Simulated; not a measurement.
The input, for the program:

```yaml
crystal:
  periodic: [false, false, false]
  atoms:
    - {symbol: P, position_ang: [0.108964, 0.742075, 1.622246]}
    - {symbol: Ge, position_ang: [-0.055910, 0.166276, -1.002174]}
    - {symbol: Si, position_ang: [0.020710, -1.308658, 0.780833]}
    - {symbol: H, position_ang: [0.103819, 1.677846, 0.615875]}
basis:
  gaussian: {orbitals: cc-pVDZ}
magnetization: {spin_polarized: true, initial_magnetization: 2}
correlation: {method: ccsd_t, electrons: outside_noble_gas}
```

```sh
$ dft run in.yaml --threads 1 --pin off --events-out ev --progress --plain --max-ram 2393MiB
```

Output:

```
751 factors; integrals over basis functions are off by at most 8.6e-4 eV
mean field evaluation 1: about -73618.7971 eV, gradient 1.0e1 eV
mean field evaluation 2: about -73618.8051 eV, gradient 1.0e1 eV
mean field evaluation 4: about -73620.1010 eV, gradient 2.3e0 eV
mean field evaluation 8: about -73620.4729 eV, gradient 3.9e-1 eV
mean field evaluation 16: about -73618.7977 eV, gradient 1.0e1 eV
mean field evaluation 32: about -73620.4873 eV, gradient 3.0e-3 eV
mean field evaluation 64: about -73620.4868 eV, gradient 8.5e-2 eV
mean field evaluation 96: about -73620.0652 eV, gradient 1.1e0 eV
mean field evaluation 128: about -73619.9431 eV, gradient 8.2e-1 eV
mean field evaluation 160: about -73619.9515 eV, gradient 3.5e-1 eV
mean field evaluation 192: about -73619.9637 eV, gradient 4.7e-1 eV
mean field evaluation 224: about -73619.3931 eV, gradient 3.6e0 eV
mean field evaluation 256: about -73619.9247 eV, gradient 5.7e-1 eV
mean field evaluation 288: about -73619.9684 eV, gradient 3.7e-1 eV
mean field -73620.48725602 eV, -2705.5030049001 hartree, gradient 3.8e-6 eV, S^2 2.319387; 12 other end points of the search recorded, 0 dependent functions left out
determinant -73620.48725602 eV, -2705.5030049001 hartree, with singles and doubles -73628.57743201 eV, -2705.8003133840 hartree
determinant -73619.95925060 eV, -2705.4836010590 hartree, with singles and doubles -73627.74596068 eV, -2705.7697573765 hartree
24 core orbitals not correlated: weight in the atoms' cores, before any rotation towards them, 1.000 or more for the frozen orbitals, at most 0.000 for the correlated occupied ones
reference -73620.48725602 eV, -2705.5030049001 hartree; 8, 6 occupied and 36, 38 virtual orbitals, 751 factors
second order -6.86149408 eV of doubles, -0.00000000 eV of singles
cycle   1  -8.09164069 eV  change   -1.5e-3 eV  update   4.2e-3
cycle   2  -8.09403484 eV  change   -2.4e-3 eV  update   3.1e-3
cycle   3  -8.09496828 eV  change   -9.3e-4 eV  update   1.9e-3
cycle   4  -8.09594070 eV  change   -9.7e-4 eV  update   1.0e-3
cycle   5  -8.09786404 eV  change   -1.9e-3 eV  update   5.1e-4
cycle   6  -8.09850378 eV  change   -6.4e-4 eV  update   3.3e-4
cycle   7  -8.09805454 eV  change    4.5e-4 eV  update   2.0e-4
cycle   8  -8.09787591 eV  change    1.8e-4 eV  update   8.9e-5
cycle   9  -8.09787569 eV  change    2.2e-7 eV  update   4.2e-5
cycle  10  -8.09788250 eV  change   -6.8e-6 eV  update   1.7e-5
perturbative correction -0.46143343 eV, -0.0169573658 hartree
Total energy: -73629.04657195 eV, -2705.8175539588 hartree
```

The determinant's ⟨S²⟩ is 2.32 against 2.00 for a pure state. The T1 diagnostic is 0.051.

Ran on 1 thread of Arm Neoverse V2, shared host: 23 s wall, 0.18 GiB peak host memory.
